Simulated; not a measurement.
Compare A (`NC1=NC1F`) with its isomer B (`FC1N=CN1`).

Computed with an electronic-structure code on PBE0-D4/def2-TZVP structures; ΔE is electronic, products minus reactants. CCSD(T)/CBS is the MP2 limit (def2-TZVPP, def2-QZVPP) plus CCSD(T) − MP2 in def2-TZVPP, frozen cores. Functionals use def2-TZVPP. B3LYP here is the variant with VWN-RPA as its local correlation; programs differ in this. Each species was taken in one conformer, which may not be the lowest.

A:

Z-matrix (Å, degrees):
```
C
F 1 1.372
C 1 1.414 2 119.3
N 1 1.456 2 117.4 3 -60.5
H 1 1.087 2 109.4 3 157.0
N 3 1.328 1 152.5 2 75.5
H 6 1.003 3 119.9 1 -7.0
H 6 1.006 3 119.4 1 -168.9
```

B:

```xyz
8

F     1.8312   -0.3547   -0.2225
C     0.6327    0.1787   -0.5405
N    -0.3983   -0.8049   -0.8933
C    -0.9946   -0.4200    0.1779
N    -0.1601    0.6050    0.6311
H     0.7782    0.9663   -1.2835
H    -1.9573   -0.7214    0.5840
H     0.2682    0.5511    1.5468
```

Which is lower in electronic energy at CCSD(T)/CBS, and by how much? (Estimate.)

The program gave: A, by 0.1 kcal/mol. So small a gap doesn't settle the order.

Give E(B) − E(A) in kcal/mol with LDA (SPW92), r2SCAN-D4, B2PLYP, B3LYP-D4, PBE-D4, B3LYP, MP2/def2-TZVPP. (An estimate is asked.)

Computed: LDA (SPW92) 3.1, r2SCAN-D4 4.0, B2PLYP 2.8, B3LYP-D4 3.6, PBE-D4 4.0, B3LYP 3.8, MP2/def2-TZVPP 2.1. None reverses the order clearly.

Does the order hold for the free energy at 298.15 K (harmonic terms from PBE0-D4)? (An estimate is asked.)

The program gave: Yes: G(B) − G(A) = +1.3 kcal/mol, for one conformer each.

Largest T1 diagnostic: 0.013.

From BLYP to BHLYP (50 % exact exchange), in def2-TZVPP and without D4, E(B) − E(A) moves by −2.5 kcal/mol. Leaving LDA and LC-ωPBE aside and taking each functional with its dispersion term where it has one, the values, not all of them listed here, spread over 2.9 kcal/mol, from ωB97M-V to BLYP-D4. LDA lies −1.0 kcal/mol from PBE without D4.

Wall-clock times of runs on species here (8 atoms): BLYP-D4/def2-TZVPP single point (2 runs), 1.9 to 2.1 s each; PBE-D4/def2-TZVPP single point (2 runs), 2.3 to 2.6 s each; B3LYP-D4/def2-TZVPP single point (2 runs), 3 to 3.6 s each; wB97M-V/def2-TZVPP single point (2 runs), 11 to 13 s each; PBE0-D4/def2-TZVP relaxation (2 runs), 26 s each; PBE0-D4/def2-TZVP vibrational analysis (2 runs), 98 s to 1.8 min each. They ran on 2 threads of Arm Neoverse V1 or Arm Neoverse V2. The hosts were shared, and the program was a development build.
